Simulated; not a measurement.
Candidates: fluorite AuAl₂, L1₂ (Cu3Au-type) Ni₃Fe, antifluorite Mg₂Sn, L1₂ (Cu3Au-type) Ni₃Al, fluorite PtAl₂, L1₂ (Cu3Au-type) Al₃Sc. Level: PBE0 (plane waves, PAW).

The program's runs of these crystals have no spin polarisation, but for L1₂ (Cu3Au-type) Ni3Fe, L1₂ (Cu3Au-type) Ni3Al. A magnetic state wasn't tried for fluorite PtAl2, L1₂ (Cu3Au-type) Al3Sc with meta-GGA or hybrid levels, which favour moments.

Density-functional runs with spin start from parallel moments for L1₂ (Cu3Au-type) Ni3Fe, parallel moments for L1₂ (Cu3Au-type) Ni3Al.

Spin–orbit coupling is left out, also for the solids with elements from indium on (fluorite AuAl2, antifluorite Mg2Sn, fluorite PtAl2); its size isn't shown.

The program's density-functional and Hartree–Fock values are scalar-relativistic unless marked +SOC, with PAW data made under PBE.

**Question.** Which of them have a computed lattice parameter a between 5 and 6.4 Å?

**Answer.** fluorite AuAl₂, fluorite PtAl₂. The values: fluorite AuAl₂ 6.012 Å; L1₂ (Cu3Au-type) Ni₃Fe 3.558 Å; antifluorite Mg₂Sn 6.762 Å; L1₂ (Cu3Au-type) Ni₃Al 3.540 Å; fluorite PtAl₂ 5.905 Å; L1₂ (Cu3Au-type) Al₃Sc 4.087 Å.
